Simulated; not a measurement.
Basis-set extrapolation for `CCC(C)(C)O` (PBE0-D4/def2-TZVP geometry, frozen core). Multiplicity 1, RHF reference.

```csv
,def2-TZVPP,def2-QZVPP
HF,-271.299116,-271.312014
MP2 correlation,-1.129153,-1.203843
CCSD(T) correlation,-1.232620,not run
```

Energies in hartree. Use E(X) = E(∞) + A·exp(−7.88·√X) for Hartree–Fock and E(X) = E(∞) + B·X^(−2.97) for correlation, with X = 3 and 4, and add CCSD(T) minus MP2 of the smaller set to the MP2 limit.

Task: What is the CCSD(T) energy at the basis-set limit?

Result: HF limit: -271.312014 + (-0.012898) × 0.13774 = -271.31379. MP2 limit: -1.203843 + (-0.074690) × 0.74074 = -1.25917. Higher-order term: -1.232620 − (-1.129153) = -0.10347. Total: -272.67643 hartree, 90.8 kcal/mol below CCSD(T)/def2-TZVPP.

Wall-clock time of a run on this molecule: CCSD(T)/def2-TZVPP single point, 9 s. It ran on one NVIDIA H100 GPU, with 2 threads of AMD EPYC 7R13. Shared host and GPU; development build.
